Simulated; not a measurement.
# Nudged elastic band run: BFH4N

input.yaml

```yaml
crystal:
  periodic: [false, false, false]
  atoms:
    - { symbol: B, position_ang: [0.185834, 0.042909, -0.112696] }
    - { symbol: F, position_ang: [0.206842, -0.586051, 1.086801] }
    - { symbol: "N", position_ang: [1.315325, -0.010393, -0.925653] }
    - { symbol: H, position_ang: [2.16275, -0.499487, -0.65934] }
    - { symbol: H, position_ang: [1.356614, 0.437672, -1.831402] }
    - { symbol: H, position_ang: [-0.809955, 0.629507, -0.452988] }
    - { symbol: H, position_ang: [-0.503009, -0.014158, 3.805278] }
magnetization:
  spin_polarized: true
  initial_magnetization: 1
basis:
  gaussian: { orbitals: cc-pVDZ }
hamiltonian:
  xc: b3lyp
neb:
  order_check: false
  images: 7
  f_tol: 0.05
  max_iterations: 60
  final_atoms:
    - { symbol: B, position_ang: [-0.20743462, 0.40781443, -0.17107989] }
    - { symbol: F, position_ang: [0.89529051, -0.75313683, 2.1788376] }
    - { symbol: "N", position_ang: [1.04021092, 0.01305255, -0.58017778] }
    - { symbol: H, position_ang: [1.67706166, -0.44591561, 0.06693501] }
    - { symbol: H, position_ang: [1.40810592, 0.14339745, -1.52100003] }
    - { symbol: H, position_ang: [-1.07577209, 0.95616808, -0.79330756] }
    - { symbol: H, position_ang: [0.1769387, -0.32138107, 1.72979265] }
  initial_path:
    images:
      - { positions_ang: [[0.185834, 0.042909, -0.112696], [0.206842, -0.586051, 1.086801], [1.315325, -0.010393, -0.925653], [2.16275, -0.499487, -0.65934], [1.356614, 0.437672, -1.831402], [-0.809955, 0.629507, -0.452988], [-0.503009, -0.014158, 3.805278]] }
      - { positions_ang: [[0.13941314, 0.03551692, -0.08451258], [0.15503665, -0.44353013, 1.20754175], [1.32210787, -0.00739221, -0.88795557], [2.0698476, -0.60470556, -0.75544744], [1.47040465, 0.55714365, -1.63252377], [-0.86495433, 0.48327036, -0.48844873], [-0.37745456, -0.02030402, 3.55134634]] }
      - { positions_ang: [[0.09299227, 0.02812484, -0.05632916], [0.10323129, -0.30100927, 1.3282825], [1.32889073, -0.00439143, -0.85025814], [1.97694519, -0.70992413, -0.85155487], [1.58419529, 0.67661529, -1.43364554], [-0.91995366, 0.33703372, -0.52390946], [-0.25190011, -0.02645003, 3.29741467]] }
      - { positions_ang: [[0.04657141, 0.02073276, -0.02814574], [0.05142594, -0.1584884, 1.44902326], [1.3356736, -0.00139064, -0.81256071], [1.88404279, -0.81514269, -0.94766231], [1.69798594, 0.79608694, -1.23476732], [-0.974953, 0.19079708, -0.55937019], [-0.12634567, -0.03259605, 3.04348301]] }
      - { positions_ang: [[0.00015054, 0.01334068, 3.768e-05], [-0.00037941, -0.01596753, 1.56976401], [1.34245646, 0.00161014, -0.77486328], [1.79114038, -0.92036126, -1.04376974], [1.81177658, 0.91555859, -1.03588909], [-1.02995233, 0.04456044, -0.59483093], [-0.00079123, -0.03874207, 2.78955135]] }
      - { positions_ang: [[-0.05174575, 0.11195912, -0.04274171], [0.22353807, -0.20025986, 1.72203241], [1.26689508, 0.00447075, -0.72619191], [1.7626207, -0.80174984, -0.76609355], [1.71085892, 0.7225183, -1.15716682], [-1.04140727, 0.27246235, -0.64445009], [0.04364125, -0.10940182, 2.52461167]] }
      - { positions_ang: [[-0.10364204, 0.21057756, -0.0855211], [0.44745555, -0.38455218, 1.8743008], [1.19133369, 0.00733135, -0.67752053], [1.73410102, -0.68313843, -0.48841736], [1.60994125, 0.52947802, -1.27844456], [-1.05286221, 0.50036426, -0.69406924], [0.08807373, -0.18006157, 2.259672]] }
      - { positions_ang: [[-0.15553833, 0.309196, -0.1283005], [0.67137303, -0.56884451, 2.0265692], [1.11577231, 0.01019195, -0.62884916], [1.70558134, -0.56452702, -0.21074118], [1.50902359, 0.33643773, -1.39972229], [-1.06431715, 0.72826617, -0.7436884], [0.13250622, -0.25072132, 1.99473232]] }
      - { positions_ang: [[-0.20743462, 0.40781443, -0.17107989], [0.89529051, -0.75313683, 2.1788376], [1.04021092, 0.01305255, -0.58017778], [1.67706166, -0.44591561, 0.06693501], [1.40810592, 0.14339745, -1.52100003], [-1.07577209, 0.95616808, -0.79330756], [0.1769387, -0.32138107, 1.72979265]] }
```

Command:

```bash
$ dft run input.yaml --threads 1 --pin off --max-ram 2048MiB --backend cpu --events-out ev --progress --plain --runs-dir out
```

Output, in part (warnings, iteration lines, the closing report on the highest movable image, with atoms numbered from 0):

```
NEB end point (image 0): max|allowed force component| = 2.546e-2 eV/Å (the criterion of neb.relax_end_points is 1.000e-2)
NEB end point (image 8): max|allowed force component| = 1.957e-2 eV/Å (the criterion of neb.relax_end_points is 1.000e-2)
NEB iter   1: max|band force component| = 7.095e1 eV/Å  barrier→ = 14.3830 eV  barrier← = 13.3251 eV  Δτ_max = 0.2000 Å  (309 SCF iters)
NEB iter   2: max|band force component| = 1.628e1 eV/Å  barrier→ = 3.9682 eV  barrier← = 2.9103 eV  Δτ_max = 0.2000 Å  (228 SCF iters)
NEB iter   3: max|band force component| = 1.122e1 eV/Å  barrier→ = 2.4889 eV  barrier← = 1.4310 eV  Δτ_max = 0.2000 Å  (215 SCF iters)
NEB iter   4: max|band force component| = 3.906e0 eV/Å  barrier→ = 2.3812 eV  barrier← = 1.3233 eV  Δτ_max = 0.2000 Å  (227 SCF iters)
NEB iter   5: max|band force component| = 1.776e0 eV/Å  barrier→ = 3.0686 eV  barrier← = 2.0108 eV  Δτ_max = 0.1886 Å  (226 SCF iters)
NEB iter   6: max|band force component| = 2.691e0 eV/Å  barrier→ = 2.3611 eV  barrier← = 1.3032 eV  Δτ_max = 0.1013 Å  (229 SCF iters)
NEB iter   7: max|band force component| = 3.710e0 eV/Å  barrier→ = 1.9385 eV  barrier← = 0.8806 eV  Δτ_max = 0.0507 Å  (216 SCF iters)
NEB iter   8: max|band force component| = 1.658e0 eV/Å  barrier→ = 1.8119 eV  barrier← = 0.7540 eV  Δτ_max = 0.1031 Å  (218 SCF iters)
NEB iter   9: max|band force component| = 9.152e-1 eV/Å  barrier→ = 1.6085 eV  barrier← = 0.5506 eV  Δτ_max = 0.1005 Å  (213 SCF iters)
NEB iter  10: max|band force component| = 5.973e-1 eV/Å  barrier→ = 1.8253 eV  barrier← = 0.7674 eV  Δτ_max = 0.1021 Å  (214 SCF iters)
NEB iter  11: max|band force component| = 4.510e0 eV/Å  barrier→ = 2.0524 eV  barrier← = 0.9945 eV  CI = image 3  Δτ_max = 0.1947 Å  (213 SCF iters)
NEB iter  12: max|band force component| = 2.599e0 eV/Å  barrier→ = 1.8916 eV  barrier← = 0.8338 eV  CI = image 3  Δτ_max = 0.1970 Å  (215 SCF iters)
NEB iter  13: max|band force component| = 2.586e0 eV/Å  barrier→ = 1.9103 eV  barrier← = 0.8524 eV  CI = image 3  Δτ_max = 0.1946 Å  (207 SCF iters)
NEB iter  14: max|band force component| = 1.502e0 eV/Å  barrier→ = 2.2552 eV  barrier← = 1.1973 eV  CI = image 3  Δτ_max = 0.1428 Å  (221 SCF iters)
NEB iter  15: max|band force component| = 1.592e0 eV/Å  barrier→ = 2.2319 eV  barrier← = 1.1740 eV  CI = image 3  Δτ_max = 0.0737 Å  (221 SCF iters)
NEB iter  16: max|band force component| = 5.678e-1 eV/Å  barrier→ = 2.2634 eV  barrier← = 1.2055 eV  CI = image 3  Δτ_max = 0.1219 Å  (214 SCF iters)
NEB iter  17: max|band force component| = 5.413e-1 eV/Å  barrier→ = 2.2121 eV  barrier← = 1.1542 eV  CI = image 3  Δτ_max = 0.1468 Å  (212 SCF iters)
NEB iter  18: max|band force component| = 2.241e-1 eV/Å  barrier→ = 2.1940 eV  barrier← = 1.1361 eV  CI = image 3  Δτ_max = 0.1416 Å  (208 SCF iters)
NEB iter  19: max|band force component| = 3.964e-1 eV/Å  barrier→ = 2.1868 eV  barrier← = 1.1289 eV  CI = image 3  Δτ_max = 0.0738 Å  (211 SCF iters)
NEB iter  20: max|band force component| = 1.658e-1 eV/Å  barrier→ = 2.1799 eV  barrier← = 1.1220 eV  CI = image 3  Δτ_max = 0.1428 Å  (221 SCF iters)
NEB iter  21: max|band force component| = 8.749e-1 eV/Å  barrier→ = 2.1773 eV  barrier← = 1.1194 eV  CI = image 3  Δτ_max = 0.0734 Å  (219 SCF iters)
NEB iter  22: max|band force component| = 2.294e-1 eV/Å  barrier→ = 2.1767 eV  barrier← = 1.1188 eV  CI = image 3  Δτ_max = 0.1480 Å  (216 SCF iters)
NEB iter  23: max|band force component| = 1.870e-1 eV/Å  barrier→ = 2.1765 eV  barrier← = 1.1186 eV  CI = image 3  Δτ_max = 0.0733 Å  (197 SCF iters)
NEB iter  24: max|band force component| = 1.151e-1 eV/Å  barrier→ = 2.1764 eV  barrier← = 1.1185 eV  CI = image 3  Δτ_max = 0.0733 Å  (208 SCF iters)
NEB iter  25: max|band force component| = 8.626e-2 eV/Å  barrier→ = 2.1764 eV  barrier← = 1.1185 eV  CI = image 3  Δτ_max = 0.0733 Å  (192 SCF iters)
NEB iter  26: max|band force component| = 5.758e-2 eV/Å  barrier→ = 2.1764 eV  barrier← = 1.1185 eV  CI = image 3  Δτ_max = 0.0735 Å  (180 SCF iters)
NEB iter  27: max|band force component| = 4.023e-2 eV/Å  barrier→ = 2.1764 eV  barrier← = 1.1185 eV  CI = image 3  Δτ_max = 0.0000 Å  (388 SCF iters)
Total energy: -4946.51523819 eV, -181.7810821350 hartree
Atom 0 at    -0.046751    -0.158888    -0.128496 Å, force     0.001323     0.001429    -0.001150 eV/Å
Atom 1 at    -0.052847    -0.521390     1.501443 Å, force    -0.000178    -0.000518    -0.000973 eV/Å
Atom 2 at     1.248041     0.011477    -0.629284 Å, force    -0.000366    -0.001274     0.000248 eV/Å
Atom 3 at     2.009840    -0.634311    -0.457843 Å, force    -0.000435     0.000650    -0.000006 eV/Å
Atom 4 at     1.469486     0.711316    -1.331508 Å, force    -0.000679    -0.000320     0.000573 eV/Å
Atom 5 at    -0.970940     0.551608    -0.414686 Å, force    -0.000070    -0.000354    -0.000250 eV/Å
Atom 6 at     0.257571     0.040187     2.370375 Å, force     0.000405     0.000387     0.001558 eV/Å
Dipole moment:     0.430130     0.165171    -0.031090 e Å
```

The forces met the threshold. Neighbouring images differ by up to 2.1 eV, so the band resolves the path poorly. A vibrational analysis at the climbing image gives one clearly imaginary mode, 1291i cm⁻¹: a first-order saddle point.

Final band (atoms are numbered from 1 in the order of the input):

```json
{"image": "0", "path coordinate (Å)": "0.00", "energy (kcal/mol)": "0.0", "B1–F2 (Å)": "1.35", "F2–H7 (Å)": "2.87"}
{"image": "1", "path coordinate (Å)": "0.85", "energy (kcal/mol)": "0.0", "B1–F2 (Å)": "1.35", "F2–H7 (Å)": "2.88"}
{"image": "2", "path coordinate (Å)": "1.70", "energy (kcal/mol)": "1.2", "B1–F2 (Å)": "1.36", "F2–H7 (Å)": "2.23"}
{"image": "3", "path coordinate (Å)": "2.55", "energy (kcal/mol)": "50.2", "B1–F2 (Å)": "1.67", "F2–H7 (Å)": "1.08"}
{"image": "4", "path coordinate (Å)": "3.57", "energy (kcal/mol)": "31.8", "B1–F2 (Å)": "2.63", "F2–H7 (Å)": "0.93"}
{"image": "5", "path coordinate (Å)": "4.59", "energy (kcal/mol)": "31.1", "B1–F2 (Å)": "2.85", "F2–H7 (Å)": "0.93"}
{"image": "6", "path coordinate (Å)": "5.60", "energy (kcal/mol)": "28.0", "B1–F2 (Å)": "2.79", "F2–H7 (Å)": "0.94"}
{"image": "7", "path coordinate (Å)": "6.62", "energy (kcal/mol)": "25.4", "B1–F2 (Å)": "2.82", "F2–H7 (Å)": "0.96"}
{"image": "8", "path coordinate (Å)": "7.64", "energy (kcal/mol)": "24.4", "B1–F2 (Å)": "2.84", "F2–H7 (Å)": "0.95"}
```

Run time: 6.8 min on 1 thread of Arm Neoverse V2 (shared host), peak memory 0.13 GiB.
